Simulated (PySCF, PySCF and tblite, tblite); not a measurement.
# C4H10O: conformers and averaged spectra, part 3 of 4

PySCF and tblite. Atoms count from 0. Earlier steps stand in the parts before.

## 16. Couplings, conformer 1: B3LYP/pcJ-1

Job settings and geometry (Å):

```
{"job": {"xc": "B3LYP", "basis": "pcJ-1", "kind": "j"}, "charge": 0, "multiplicity": 1}
C     -2.097866    -0.745394     0.373997
C     -0.682455    -0.225230     0.568102
C      0.046153    -0.029368    -0.754132
O      1.319542     0.538907    -0.635190
C      2.299994    -0.317637    -0.139426
H     -2.613351    -0.880007     1.336174
H     -2.102572    -1.719201    -0.142391
H     -2.702117    -0.049707    -0.231139
H     -0.116781    -0.924025     1.207785
H     -0.694227     0.741287     1.099393
H     -0.535820     0.656932    -1.391348
H      0.104047    -0.998814    -1.295211
H      3.267993     0.195377    -0.226428
H      2.353383    -1.262168    -0.716955
H      2.149664    -0.581002     0.924859
```

What it wrote:

```text
coarse grid: 11632 points
cycle   1  E = -233.5410148710  dE =  2.766e-01  |g| = 6.332e-01  |ddm| = 2.754e+00
cycle   2  E = -233.4527998616  dE =  8.822e-02  |g| = 9.419e-01  |ddm| = 1.409e+00
cycle   3  E = -233.6192728626  dE = -1.665e-01  |g| = 9.868e-02  |ddm| = 9.512e-01
cycle   4  E = -233.6206070119  dE = -1.334e-03  |g| = 4.883e-02  |ddm| = 8.811e-02
cycle   5  E = -233.6211398618  dE = -5.328e-04  |g| = 5.759e-03  |ddm| = 3.716e-02
cycle   6  E = -233.6211460791  dE = -6.217e-06  |g| = 1.454e-03  |ddm| = 4.719e-03
final grid: 109760 points
cycle   7  E = -233.6726120076  dE = -1.188e-04  |g| = 7.306e-03  |ddm| = 1.879e-02
cycle   8  E = -233.6726023973  dE =  9.610e-06  |g| = 9.881e-03  |ddm| = 1.090e-02
cycle   9  E = -233.6726227521  dE = -2.035e-05  |g| = 1.070e-03  |ddm| = 6.787e-03
cycle  10  E = -233.6726228773  dE = -1.252e-07  |g| = 6.552e-04  |ddm| = 1.381e-03
cycle  11  E = -233.6726229612  dE = -8.392e-08  |g| = 4.104e-05  |ddm| = 5.217e-04
cycle  12  E = -233.6726229615  dE = -3.264e-10  |g| = 1.697e-05  |ddm| = 4.360e-05
converged SCF energy = -233.6726229615

Indirect spin-spin couplings (Hz)
  i      j    bonds     total        FC       PSO       DSO        SD
  0 C    1 C    1     36.733    36.880    -0.319     0.172         -
  0 C    2 C    2      2.208     2.337    -0.149     0.020         -
  0 C    3 O    3     -1.617    -1.812     0.157     0.038         -
  0 C    5 H    1    134.647   132.854     1.233     0.560         -
  0 C    6 H    1    130.493   128.640     1.263     0.590         -
  0 C    7 H    1    130.896   129.059     1.249     0.588         -
  0 C    8 H    2     -3.928    -3.931     0.199    -0.197         -
  0 C    9 H    2     -3.809    -3.811     0.223    -0.221         -
  0 C   10 H    3      2.013     2.006    -0.022     0.029         -
  0 C   11 H    3      1.279     1.272    -0.016     0.023         -
  1 C    2 C    1     38.415    39.064    -0.884     0.235         -
  1 C    3 O    2     -0.936    -1.269     0.332     0.001         -
  1 C    4 C    3      0.781     0.794    -0.006    -0.007         -
  1 C    5 H    2     -2.779    -2.789     0.215    -0.205         -
  1 C    6 H    2     -3.805    -3.865     0.248    -0.188         -
  1 C    7 H    2     -3.544    -3.593     0.238    -0.188         -
  1 C    8 H    1    129.964   128.076     0.999     0.889         -
  1 C    9 H    1    133.292   131.520     0.900     0.872         -
  1 C   10 H    2     -1.909    -1.814     0.004    -0.099         -
  1 C   11 H    2     -0.070    -0.013     0.027    -0.083         -
  1 C   12 H    4     -0.306    -0.280     0.305    -0.331         -
  1 C   13 H    4      0.661     0.660     0.117    -0.116         -
  2 C    3 O    1     23.325    23.339     0.111    -0.125         -
  2 C    4 C    2     -2.407    -2.062    -0.297    -0.048         -
  2 C    5 H    3     15.399    15.388     0.392    -0.381         -
  2 C    6 H    3      3.138     3.115    -0.058     0.080         -
  2 C    7 H    3      3.032     3.019    -0.065     0.078         -
  2 C    8 H    2     -5.123    -5.027    -0.049    -0.047         -
  2 C    9 H    2     -5.660    -5.579    -0.047    -0.034         -
  2 C   10 H    1    147.853   146.831     0.013     1.009         -
  2 C   11 H    1    138.278   137.172     0.056     1.050         -
  2 C   12 H    3     12.586    12.657     0.544    -0.615         -
  2 C   13 H    3      4.442     4.442    -0.006     0.006         -
  2 C   14 H    3      0.556     0.646     0.024    -0.115         -
  3 O    4 C    1     24.133    24.192     0.045    -0.105         -
  3 O    5 H    4     -0.517    -0.562    -0.120     0.166         -
  3 O    6 H    4      0.282     0.234    -0.089     0.137         -
  3 O    7 H    4      0.197     0.119    -0.039     0.117         -
  3 O    8 H    3     -1.048    -0.986    -0.097     0.036         -
  3 O    9 H    3     -0.947    -0.908    -0.008    -0.031         -
  3 O   10 H    2    -14.978   -14.451    -0.572     0.046         -
  3 O   11 H    2     -2.306    -1.764    -0.670     0.128         -
  3 O   12 H    2    -14.987   -14.329    -0.760     0.101         -
  3 O   13 H    2     -2.737    -2.071    -0.836     0.170         -
  3 O   14 H    2     -3.355    -2.766    -0.756     0.168         -
  4 C    7 H    5      0.279     0.298     0.237    -0.257         -
  4 C    8 H    4      0.187     0.178    -0.204     0.213         -
  4 C   10 H    3     11.349    11.422     0.563    -0.636         -
  4 C   11 H    3      5.017     5.000     0.012     0.004         -
  4 C   12 H    1    149.655   148.638     0.300     0.717         -
  4 C   13 H    1    140.116   139.010     0.333     0.773         -
  4 C   14 H    1    143.229   142.123     0.330     0.776         -
  5 H    6 H    2    -14.499   -14.573     2.661    -2.587         -
  5 H    7 H    2    -14.380   -14.450     2.663    -2.593         -
  5 H    8 H    3      4.134     4.240     0.342    -0.448         -
  5 H    9 H    3      4.008     4.127     0.429    -0.548         -
  5 H   10 H    4     -0.508    -0.444     1.415    -1.480         -
  5 H   11 H    4     -0.581    -0.518     1.384    -1.447         -
  6 H    7 H    2    -13.581   -13.663     2.570    -2.487         -
  6 H    8 H    3      4.160     4.259     0.421    -0.521         -
  6 H    9 H    3     17.230    17.324     2.716    -2.809         -
  6 H   10 H    4     -0.330    -0.249     0.367    -0.449         -
  6 H   11 H    4     -0.234    -0.291    -1.267     1.324         -
  7 H    8 H    3     16.643    16.733     2.697    -2.787         -
  7 H    9 H    3      4.315     4.419     0.452    -0.557         -
  7 H   10 H    4     -0.238    -0.295    -1.301     1.358         -
  7 H   11 H    4     -0.304    -0.227     0.405    -0.482         -
  8 H    9 H    2    -13.683   -13.856     2.011    -1.838         -
  8 H   10 H    3     14.699    14.829     2.635    -2.765         -
  8 H   11 H    3      5.223     5.293     0.185    -0.255         -
  8 H   12 H    5     -0.192    -0.112     0.949    -1.029         -
  8 H   14 H    5     -0.187    -0.371    -2.408     2.592         -
  9 H   10 H    3      4.857     4.925     0.287    -0.355         -
  9 H   11 H    3     13.225    13.344     2.619    -2.738         -
 10 H   11 H    2    -13.366   -13.422     1.779    -1.723         -
 10 H   13 H    4     -0.348    -0.201     1.523    -1.671         -
 10 H   14 H    4     -0.771    -0.606     1.946    -2.110         -
 11 H   12 H    4     -0.484    -0.333     1.624    -1.775         -
 11 H   13 H    4      0.239     0.150    -1.693     1.782         -
 11 H   14 H    4      0.406     0.540     0.598    -0.732         -
 12 H   13 H    2    -12.967   -12.931     2.409    -2.445         -
 12 H   14 H    2    -12.274   -12.255     2.380    -2.399         -
 13 H   14 H    2     -8.884    -8.895     2.238    -2.227         -
```

Wall time 26 s (1 thread of Arm Neoverse V2, shared host); peak memory 1.1 GiB.

This run: HOMO -7.00 eV, LUMO 1.22 eV; dipole 1.30 D.

## 17. Couplings, conformer 2: B3LYP/pcJ-1

Job settings and geometry (Å):

```
{"job": {"xc": "B3LYP", "basis": "pcJ-1", "kind": "j"}, "charge": 0, "multiplicity": 1}
C     -2.025067    -0.535365     0.436058
C     -1.229203     0.270149    -0.578206
C      0.173729     0.596926    -0.111060
O      0.879647    -0.592529     0.091424
C      2.163831    -0.403592     0.588801
H     -1.506084    -1.476295     0.671778
H     -3.028919    -0.780707     0.056787
H     -2.149784     0.021256     1.379369
H     -1.743677     1.217594    -0.810579
H     -1.153838    -0.286408    -1.527934
H      0.133586     1.187140     0.830867
H      0.692747     1.231249    -0.860685
H      2.782742     0.225458    -0.082407
H      2.644160    -1.387671     0.681075
H      2.157662     0.077237     1.587681
```

What it wrote:

```text
coarse grid: 11632 points
cycle   1  E = -233.5402858247  dE =  2.888e-01  |g| = 6.456e-01  |ddm| = 2.747e+00
cycle   2  E = -233.4255340265  dE =  1.148e-01  |g| = 1.013e+00  |ddm| = 1.509e+00
cycle   3  E = -233.6222705606  dE = -1.967e-01  |g| = 9.554e-02  |ddm| = 1.046e+00
cycle   4  E = -233.6235042613  dE = -1.234e-03  |g| = 4.841e-02  |ddm| = 8.582e-02
cycle   5  E = -233.6240223633  dE = -5.181e-04  |g| = 6.286e-03  |ddm| = 3.564e-02
cycle   6  E = -233.6240300546  dE = -7.691e-06  |g| = 1.544e-03  |ddm| = 5.220e-03
final grid: 109760 points
cycle   7  E = -233.6753973044  dE = -1.166e-04  |g| = 7.278e-03  |ddm| = 1.768e-02
cycle   8  E = -233.6753892512  dE =  8.053e-06  |g| = 9.408e-03  |ddm| = 1.062e-02
cycle   9  E = -233.6754080984  dE = -1.885e-05  |g| = 8.814e-04  |ddm| = 6.314e-03
cycle  10  E = -233.6754081492  dE = -5.083e-08  |g| = 6.798e-04  |ddm| = 1.265e-03
cycle  11  E = -233.6754082393  dE = -9.012e-08  |g| = 4.709e-05  |ddm| = 5.577e-04
cycle  12  E = -233.6754082397  dE = -4.520e-10  |g| = 1.717e-05  |ddm| = 4.394e-05
converged SCF energy = -233.6754082397

Indirect spin-spin couplings (Hz)
  i      j    bonds     total        FC       PSO       DSO        SD
  0 C    1 C    1     37.369    37.538    -0.347     0.178         -
  0 C    2 C    2     -1.974    -1.834    -0.151     0.011         -
  0 C    3 O    3     -1.878    -1.963     0.100    -0.015         -
  0 C    4 C    4     -0.173    -0.172     0.060    -0.060         -
  0 C    5 H    1    135.822   134.124     1.058     0.640         -
  0 C    6 H    1    132.527   130.678     1.267     0.582         -
  0 C    7 H    1    129.830   127.952     1.257     0.622         -
  0 C    8 H    2     -3.923    -3.896     0.201    -0.228         -
  0 C    9 H    2     -2.383    -2.393     0.211    -0.201         -
  0 C   10 H    3      4.092     4.052     0.026     0.014         -
  0 C   11 H    3      8.903     8.947     0.407    -0.452         -
  0 C   12 H    5      0.193     0.217     0.252    -0.277         -
  1 C    2 C    1     41.323    41.859    -0.769     0.233         -
  1 C    3 O    2     -9.079    -9.187     0.125    -0.017         -
  1 C    4 C    3      5.925     5.970     0.053    -0.097         -
  1 C    5 H    2     -4.588    -4.627     0.184    -0.145         -
  1 C    6 H    2     -2.713    -2.723     0.209    -0.198         -
  1 C    7 H    2     -3.547    -3.571     0.201    -0.177         -
  1 C    8 H    1    129.044   127.182     1.032     0.830         -
  1 C    9 H    1    132.176   130.426     0.888     0.863         -
  1 C   10 H    2     -2.334    -2.271     0.037    -0.099         -
  1 C   11 H    2     -1.473    -1.369     0.016    -0.120         -
  1 C   12 H    4     -0.347    -0.320     0.249    -0.276         -
  1 C   13 H    4      0.415     0.439     0.314    -0.337         -
  1 C   14 H    4     -0.324    -0.301     0.247    -0.269         -
  2 C    3 O    1     22.648    22.338     0.439    -0.130         -
  2 C    4 C    2     -2.133    -1.764    -0.325    -0.045         -
  2 C    5 H    3      2.465     2.517    -0.060     0.008         -
  2 C    6 H    3     11.159    11.199     0.365    -0.405         -
  2 C    7 H    3      2.850     2.883    -0.078     0.045         -
  2 C    8 H    2      0.560     0.597    -0.001    -0.037         -
  2 C    9 H    2     -6.176    -6.100    -0.031    -0.045         -
  2 C   10 H    1    139.854   138.743     0.059     1.052         -
  2 C   11 H    1    142.993   141.896     0.074     1.023         -
  2 C   12 H    3      2.744     2.797    -0.032    -0.021         -
  2 C   13 H    3     13.285    13.349     0.553    -0.617         -
  2 C   14 H    3      2.318     2.376    -0.013    -0.045         -
  3 O    4 C    1     23.116    23.006     0.215    -0.105         -
  3 O    8 H    3    -11.368   -11.441    -0.174     0.246         -
  3 O    9 H    3     -2.343    -2.207    -0.074    -0.062         -
  3 O   10 H    2     -2.935    -2.421    -0.632     0.117         -
  3 O   11 H    2     -3.241    -2.778    -0.586     0.123         -
  3 O   12 H    2     -2.967    -2.321    -0.815     0.169         -
  3 O   13 H    2    -14.339   -13.743    -0.696     0.099         -
  3 O   14 H    2     -3.065    -2.438    -0.792     0.166         -
  4 C    8 H    4      0.863     0.871     0.369    -0.377         -
  4 C    9 H    4     -0.434    -0.416     0.317    -0.335         -
  4 C   10 H    3      2.835     2.872    -0.014    -0.022         -
  4 C   11 H    3      1.927     1.974     0.026    -0.073         -
  4 C   12 H    1    141.396   140.296     0.345     0.754         -
  4 C   13 H    1    149.618   148.603     0.304     0.711         -
  4 C   14 H    1    142.073   140.981     0.336     0.756         -
  5 H    6 H    2    -13.798   -13.884     2.631    -2.545         -
  5 H    7 H    2    -13.932   -14.032     2.456    -2.356         -
  5 H    8 H    3     17.018    17.116     2.717    -2.815         -
  5 H    9 H    3      4.088     4.188     0.381    -0.481         -
  5 H   10 H    4     -0.402    -0.288     0.415    -0.529         -
  5 H   11 H    4     -0.747    -0.624     1.625    -1.748         -
  6 H    7 H    2    -13.948   -14.032     2.638    -2.554         -
  6 H    8 H    3      3.886     4.009     0.491    -0.614         -
  6 H    9 H    3      3.734     3.837     0.367    -0.470         -
  6 H   10 H    4     -0.385    -0.314     1.419    -1.490         -
  6 H   11 H    4      1.348     1.401     1.632    -1.684         -
  7 H    8 H    3      4.302     4.410     0.455    -0.562         -
  7 H    9 H    3     16.284    16.380     2.711    -2.807         -
  7 H   10 H    4     -0.245    -0.288    -1.228     1.272         -
  7 H   11 H    4     -0.380    -0.285     1.401    -1.497         -
  8 H    9 H    2    -15.253   -15.387     2.172    -2.038         -
  8 H   10 H    3      2.058     2.121     0.241    -0.304         -
  8 H   11 H    3      2.698     2.764     0.020    -0.087         -
  8 H   12 H    5     -0.226    -0.151     0.906    -0.981         -
  8 H   14 H    5     -0.231    -0.150     0.967    -1.048         -
  9 H   10 H    3     13.861    13.986     2.641    -2.766         -
  9 H   11 H    3      4.138     4.216     0.177    -0.256         -
  9 H   13 H    5     -0.178    -0.087     0.866    -0.957         -
 10 H   11 H    2     -9.643    -9.727     1.768    -1.685         -
 10 H   12 H    4      0.749     0.858     0.461    -0.570         -
 10 H   13 H    4     -0.612    -0.456     1.733    -1.888         -
 10 H   14 H    4      0.251     0.217    -1.437     1.471         -
 11 H   12 H    4      0.303     0.279    -1.354     1.378         -
 11 H   13 H    4     -0.645    -0.485     1.696    -1.856         -
 11 H   14 H    4      0.729     0.855     0.755    -0.882         -
 12 H   13 H    2    -12.238   -12.200     2.443    -2.480         -
 12 H   14 H    2     -9.264    -9.268     2.298    -2.294         -
 13 H   14 H    2    -12.156   -12.122     2.445    -2.478         -
```

Run time: 26 s. Hardware: 1 thread of Arm Neoverse V2, shared host; peak memory 1.1 GiB.

Key values: HOMO -7.08 eV, LUMO 1.27 eV; dipole 1.13 D.

(Part 3 of 4 ends here.)
